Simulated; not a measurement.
We consider wurtzite ZnSe (metastable phase), described by revPBE (PAW).

Settings: plane-wave cutoff 520 eV, 12×12×6 k mesh (along the axes of the cell as run), Fermi–Dirac smearing 0.01 eV, scalar-relativistic PAW data made under PBE.

Shape and atoms are relaxed at each volume.

The direct gap at Γ against volume; x = 100 ln(V/24.249 Å³). One gap is withheld.

```
V (Å³/atom)      x  gap (eV)
-----------  -----  --------
23.279       -4.08         ?
23.764       -2.02     1.286
24.249        0.00     1.206
24.734        1.98     1.129
25.219        3.92     1.057
```

Question: Fit a straight line to the rows shown, give the volume deformation potential and predict the withheld gap.

Answer: Means of the 4 rows: x̄ = 0.970, ȳ = 1.1695 eV. Σ(x − x̄)(y − ȳ) = -0.7565 and Σ(x − x̄)² = 19.604, so the slope is -0.0386 eV per unit of x, and dE_g/d ln V = -3.9 eV. At x = -4.08: 1.1695 + (-0.0386) × (-4.08 − (0.970)) = 1.364 eV. The run gives 1.365 eV, 0.001 eV above the line.

Spin–orbit coupling is not included.

Note: the volume lies 8 % above that of the published cell; the bulk modulus comes from volumes at which shape and atoms were relaxed.

The program is a quantum-chemistry and plane-wave code.
